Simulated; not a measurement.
# Telling isomers of C3HN− apart by their spectra

These gas-phase data were calculated for one isomer of C3HN− at PBE-D3(BJ)/def2-SVPD (harmonic, unscaled wavenumbers; equilibrium rotational constants with average atomic masses):

```
rotational constants            : 273.1, 4.599, 4.523 GHz
all wavenumbers above 1500 cm⁻¹ : 3257, 1909, 1684
```

Candidates:

(1) the doublet with the links of `[H]/[C-]=[C]/[N+]#[C-]`
(2) the doublet with the links of `[H]/N=[C]/C#[C-]`
(3) the doublet with the links of `[CH]=C=C=[N-]`

**Question.** Assign the data to one candidate and say why.

**Answer.** Candidate (2). The band at 3257 cm⁻¹ lies where the N–H stretch is expected; (1), (3) have no mode between 3250 and 3800 cm⁻¹.

The same quantities for all candidates:

|  | rotational constants (GHz) | wavenumbers above 1500 cm⁻¹ | E above the lowest, PBE-D3(BJ)/def2-SVPD (kcal/mol) |
| --- | --- | --- | --- |
| (1) | 210.9, 5.095, 4.975 | 2960, 1955, 1704 | 27.5 |
| (2) | 273.1, 4.599, 4.523 | 3257, 1909, 1684 | 23.8 |
| (3) | 386.9, 4.516, 4.463 | 2877, 2105, 1769 | 0.0 |

Harmonic stretches to hydrogen usually lie a few per cent above observed fundamentals. Each candidate is one conformer. Open shells are spin-unrestricted. Programs: an electronic-structure code.

Cost: 6 timed runs behind this (inputs of 5 atoms) took 14 to 24 s of wall time each (median 16 s), on 2 threads of Arm Neoverse V1. Launch command: `dft run input.yaml --threads 2 --pin off --max-ram 4350MiB --events-out events.jsonl --progress --plain --runs-dir runs`. The hosts were shared, so the times are rough. The program was a development build.
